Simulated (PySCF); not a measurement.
Gas-phase reaction: 2 CH₃SiH + 4 CH₃CF₃ → 2 (CH₃)₂SiF₂ + 2 CF₄ + C₄H₈ (1-butene)

Energies from PySCF, thermal terms from the rigid-rotor harmonic-oscillator model, ideal gas at 1 bar. † marks an energy on the PBE0/def2-TZVP geometry and frequencies. MP2 and CCSD(T) freeze the core. All species are closed-shell singlets. CH₃SiH: computed as isolated molecules; such fragments, hydroxides, amides, oligomers or adducts are transient or little studied in the gas. MP2 isn't extrapolated to the basis-set limit. CCSD(T) isn't extrapolated to the basis-set limit.

r2SCAN/def2-TZVP† gives ΔH°(298 K) = -1111 kJ.

Task: What do M06-2X/def2-TZVP†, CCSD(T)/def2-SVP†, MP2/def2-TZVPP† give?

Result: M06-2X/def2-TZVP†: -1097 kJ; CCSD(T)/def2-SVP†: -971 kJ; MP2/def2-TZVPP†: -1165 kJ. For scale, ΔH°(298 K) is -1111 kJ at this level, -1078 kJ at ωB97M-V/def2-TZVP†, and runs from -1165 to -780 kJ over the 19 levels computed.
